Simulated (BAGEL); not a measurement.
# OF (Oxygen monofluoride): UHF/STO-3G (density fitting with cc-pvqz-jkfit)

What is the vertical doublet–quartet gap of OF (Oxygen monofluoride) at UHF/STO-3G (density fitting with cc-pvqz-jkfit)? 

Program for the calculation: BAGEL 1.2.2.

8 further runs of the same task are left out: 8 set aside as unsound or not needed.

### 1 The system as given

OF has 2 atoms, charge 0, and is taken as a doublet. As SMILES, `[O]F`. Geometry: relaxed at PBE0-D4/def2-TZVP.

Bond lengths: O1–F2 1.330 Å.

### 2 The energy at UHF/STO-3G (density fitting with cc-pvqz-jkfit)

input.json reads:

```json
{ "bagel": [

{
  "title": "molecule",
  "basis": "sto-3g",
  "df_basis": "cc-pvqz-jkfit",
  "angstrom": true,
  "geometry": [
    { "atom": "O", "xyz": [       0.000000,       0.000000,      -0.015950 ] },
    { "atom": "F", "xyz": [       0.000000,       0.000000,       1.314400 ] }
  ]
},

{ "title": "uhf", "nopen": 1 },

{ "title": "print", "file": "orbitals.molden", "orbitals": true }

]}
```

Command:

```bash
$ BAGEL_NUM_THREADS=1 BAGEL input.json > input.out
```

What it wrote:

```text
* using 1 threads per process

  ===============================================================
  ===============================================================

  *** Geometry ***

  { "atom" : "O", "xyz" : [      0.000000,      0.000000,     -0.030141 ] },
  { "atom" : "F", "xyz" : [      0.000000,      0.000000,      2.483856 ] },

  Number of auxiliary basis functions:      212

  Since a DF basis is specified, we compute 2- and 3-index integrals:
    o Being stored without compression. Storage requirement is 0.000 GB

  Number of basis functions:       10
  Number of electrons      :       17

    * METHOD: MOLECULE                             0.02

  *** Open-shell HF ***

  === Nuclear Repulsion ===
    28.6396505944

      * DIIS with orbital gradients will be used.

  === UHF iteration (sto-3g) ===
      0       -171.77605808          0.03477677           0.00
      1       -171.79153067          0.01914621           0.00
      2       -171.79755962          0.01097857           0.00
      3       -171.80149589          0.00464774           0.00
      4       -171.80231064          0.00128409           0.00
      5       -171.80237584          0.00019672           0.00
      6       -171.80244444          0.00005955           0.00
      7       -171.80257588          0.00009916           0.00
      8       -171.80259192          0.00000759           0.00
      9       -171.80259419          0.00000302           0.00
     10       -171.80259436          0.00000187           0.00
     11       -171.80259446          0.00000012           0.00
     12       -171.80259446          0.00000001           0.00
     13       -171.80259446          0.00000000           0.00
    * SCF iteration converged.

    * S^2 (UHF) is 0.7644

    * Permanent dipole moment:
           (   -0.000000,    -0.000000,    -0.004782) a.u.

    * METHOD: UHF                                  0.04

    * METHOD: PRINT                                0.00

  ===============================================================
```

Run time: 0.18 s. Hardware: 1 thread of Arm Neoverse V1, shared host.

### 3 The quartet

hf.json reads:

```json
{ "bagel": [

{
  "title": "molecule",
  "basis": "sto-3g",
  "df_basis": "cc-pvqz-jkfit",
  "angstrom": "true",
  "geometry": [
    { "atom": "O", "xyz": [       0.000000,       0.000000,      -0.015950 ] },
    { "atom": "F", "xyz": [       0.000000,       0.000000,       1.314400 ] }
  ]
},

{ "title": "uhf", "nopen": 3 },

{ "title": "print", "file": "orbitals.molden", "orbitals": "true" }

]}
```

Command:

```bash
$ BAGEL_NUM_THREADS=1 BAGEL hf.json > hf.out
```

What it wrote:

```text
* using 1 threads per process

  ===============================================================
  ===============================================================

  *** Geometry ***

  { "atom" : "O", "xyz" : [      0.000000,      0.000000,     -0.030141 ] },
  { "atom" : "F", "xyz" : [      0.000000,      0.000000,      2.483856 ] },

  Number of auxiliary basis functions:      212

  Since a DF basis is specified, we compute 2- and 3-index integrals:
    o Being stored without compression. Storage requirement is 0.000 GB

  Number of basis functions:       10
  Number of electrons      :       17

    * METHOD: MOLECULE                             0.03

  *** Open-shell HF ***

  === Nuclear Repulsion ===
    28.6396505944

      * DIIS with orbital gradients will be used.

  === UHF iteration (sto-3g) ===
      0       -171.59153989          0.01694145           0.00
      1       -171.59854876          0.01112232           0.00
      2       -171.60228262          0.00900334           0.00
      3       -171.60680781          0.00400601           0.00
      4       -171.60779973          0.00083839           0.00
      5       -171.60780451          0.00049791           0.00
      6       -171.60781391          0.00006387           0.00
      7       -171.60781403          0.00002495           0.00
      8       -171.60781405          0.00000034           0.00
      9       -171.60781405          0.00000000           0.00
    * SCF iteration converged.

    * S^2 (UHF) is 3.7500

    * Permanent dipole moment:
           (   -0.000000,    -0.000000,     0.342371) a.u.

    * METHOD: UHF                                  0.04

    * METHOD: PRINT                                0.00

  ===============================================================
```

Run time: 0.21 s. Hardware: 1 thread of Arm Neoverse V1, shared host.

### 4 Outcome

At UHF/STO-3G (density fitting with cc-pvqz-jkfit):

| quantity | value |
| --- | --- |
| doublet: total energy | -171.80259 Eh |
| doublet: dipole moment | 0.01 D |
| doublet: ⟨S²⟩ | 0.764 |
| quartet: total energy | -171.60781 Eh |
| quartet: dipole moment | 0.87 D |
| quartet: ⟨S²⟩ | 3.750 |
| vertical energy of the quartet above the doublet | 5.300 eV |

What this shows: At this shape the quartet lies 5.30 eV (511 kJ/mol) above the doublet. In a minimal basis such a difference can be off by several eV, whatever the method.
